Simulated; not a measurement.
`CC(C)C(C)C(C)C`, 26 atoms. The species carries charge 0 and has multiplicity 1. All runs use 6 threads of an AMD EPYC 7R13 on a shared host and a share of an NVIDIA H100 80 GB. Correlated methods freeze the cores. Open-shell runs search over several starts.

(1) Give the basis size and wall time and peak host memory of each of these runs. RKS PBE-QIDH (frozen core)/def2-TZVPP energy; RKS BLYP-D4/def2-TZVPP energy; UKS B2PLYP (frozen core)/def2-TZVPP energy of the cation; RKS B97M-V/def2-TZVPP energy; RHF-CCSD(T)/def2-TZVPP energy; RKS r2SCAN0-D4/def2-TZVPP energy; RHF-CCSD(T)/def2-SVP energy; RKS PBE0-D4/def2-SVP energy; RKS PBE0-D4/def2-TZVP relaxation (6 steps); UKS B3LYP-D4/def2-TZVPP energy of the cation; UKS PBE-D4/def2-TZVPP energy of the cation; RKS ωB97M-V/def2-QZVPP energy. (Estimate.)

Answers

(1) Computed: Other jobs shared the machine, so times are rough.

```csv
level,job,functions,wall time,peak host memory (GiB)
RKS PBE0-D4/def2-SVP,energy,202,1.6 s,0.86
RKS BLYP-D4/def2-TZVPP,energy,500,2 s,1.1
RHF-CCSD(T)/def2-SVP,energy,202,2.2 s,0.82
RKS r2SCAN0-D4/def2-TZVPP,energy,500,2.3 s,1.1
RKS PBE-QIDH (frozen core)/def2-TZVPP,energy,500,2.7 s,2.9
RKS B97M-V/def2-TZVPP,energy,500,3.4 s,1.2
RKS ωB97M-V/def2-QZVPP,energy,996,4.7 s,1.7
UKS PBE-D4/def2-TZVPP,energy of the cation,500,4.8 s,1.2
UKS B2PLYP (frozen core)/def2-TZVPP,energy of the cation,500,5.5 s,3
UKS B3LYP-D4/def2-TZVPP,energy of the cation,500,7 s,1.2
RKS PBE0-D4/def2-TZVP,relaxation (6 steps),356,7.5 s,0.99
RHF-CCSD(T)/def2-TZVPP,energy,500,22 s,2.7
```

B3LYP here is the variant with VWN-RPA as its local correlation; programs differ in this.
